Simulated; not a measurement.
Input file:

```yaml
crystal:
  periodic: [false, false, false]
  atoms:
    - {symbol: O, position_ang: [-0.006628, -0.753211, 1.367870]}
    - {symbol: Ge, position_ang: [-0.007461, 0.322291, 0.004810]}
    - {symbol: O, position_ang: [0.040503, -0.710043, -1.389710]}
basis:
  gaussian: {orbitals: cc-pVDZ}
magnetization: {spin_polarized: false, initial_magnetization: 2}
correlation: {method: mp2, electrons: valence}
```

```sh
$ dft run in.yaml --threads 1 --pin off --events-out ev --progress --plain --max-ram 2393MiB
```

Output:

```
587 factors; integrals over basis functions are off by at most 4.2e-4 eV
mean field evaluation 1: about -60538.9108 eV, gradient 3.5e1 eV
mean field evaluation 2: about -60538.9365 eV, gradient 3.5e1 eV
mean field evaluation 4: about -60542.7729 eV, gradient 3.3e0 eV
mean field evaluation 8: about -60542.2423 eV, gradient 7.2e0 eV
mean field evaluation 16: about -60545.1140 eV, gradient 1.1e-3 eV
mean field evaluation 32: about -60544.9753 eV, gradient 3.8e0 eV
mean field evaluation 64: about -60545.0367 eV, gradient 3.0e0 eV
mean field evaluation 96: about -60545.1067 eV, gradient 6.0e-1 eV
mean field evaluation 128: about -60537.6763 eV, gradient 3.6e1 eV
mean field evaluation 160: about -60542.2613 eV, gradient 1.1e0 eV
mean field -60545.11395789 eV, -2224.9918990001 hartree, gradient 1.0e-6 eV, S^2 2.000000; 14 other end points of the search recorded, 0 dependent functions left out
mean field evaluation 192: about -60544.3196 eV, gradient 3.1e0 eV
mean field evaluation 224: about -60544.9835 eV, gradient 4.4e0 eV
mean field evaluation 256: about -60538.5158 eV, gradient 1.6e1 eV
11 core orbitals not correlated: weight in the atoms' cores, before any rotation towards them, 1.000 or more for the frozen orbitals, at most 0.000 for the correlated occupied ones
reference -60545.11395789 eV, -2224.9918990001 hartree; 14, 12 occupied and 30, 32 virtual orbitals, 587 factors
second order -10.19965073 eV of doubles, -0.16461405 eV of singles
Total energy: -60555.47822267 eV, -2225.3727787057 hartree
```

Ran on 1 thread of Arm Neoverse V1, shared host: 8.5 s wall, 0.14 GiB peak host memory.
